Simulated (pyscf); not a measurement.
methane (CH₄) + H₃C–GaH–F -> H₃C–GaH–CH₃ + hydrogen fluoride (HF), a four-centre exchange (singlet surface; C–H, F–Ga broken, C–Ga, F–H formed). Optimised with ωB97X-D3(BJ)/def2-SVP in PySCF. Energies in eV from the separated reactants.

Small-basis levels: PySCF, no dispersion term, spherical d functions. AM1 to PM7: differences of heats of formation from MOPAC, which are fitted to 298 K values and so differ in kind from electronic energies by zero-point and thermal terms. Cost: rough CPU time at the saddle relative to B3LYP/6-31G*+LANL2DZ, from one job on a shared machine.

| level | barrier | reaction energy | cost |
|---|---|---|---|
| HF/STO-3G | 2.01 | +1.24 | 0.09 |
| MP2/6-31G*+LANL2DZ | 1.96 | +2.06 | 0.2 |
| B3LYP/STO-3G | 1.46 | +2.11 | 1 |
| B3LYP/3-21G | 1.36 | +2.47 | 0.9 |
| B3LYP/LANL2DZ | (withheld) | +1.94 | 0.8 |
| B3LYP/6-31G*+LANL2DZ | 1.81 | +2.07 | 1 |
| B3LYP/6-311+G**+LANL2DZ | 1.75 | +1.53 | 2 |
| PM3 | 0.98 | +1.31 | – |
| PM7 | (withheld) | +1.40 | – |
| ωB97M-D3(BJ)/def2-TZVP | (withheld) | +1.36 | – |

**Question.** What belongs in the gaps?

**Answer.** 
- B3LYP/LANL2DZ, barrier: 1.86
- PM7, barrier: 2.53
- ωB97M-D3(BJ)/def2-TZVP, barrier: 1.51

Against the last row the barrier runs from -0.53 (PM3) to +1.03 eV (PM7). At MP2/6-31G*+LANL2DZ, B3LYP/STO-3G, B3LYP/3-21G, B3LYP/LANL2DZ, B3LYP/6-31G*+LANL2DZ, PM3 this geometry lies under one side, so the entry may be no barrier of that level: it is a single point on another level's saddle. ωB97M-D3(BJ)/def2-TZVP has limits of its own. On the product side the descent ends in a complex, 0.28 eV under the separated species and 0.41 eV under the saddle at ωB97X-D3(BJ)/def2-TZVP. This is the saddle that the search found; another between the same sides may lie lower. In the def2 sets elements up to Kr have no core potential.
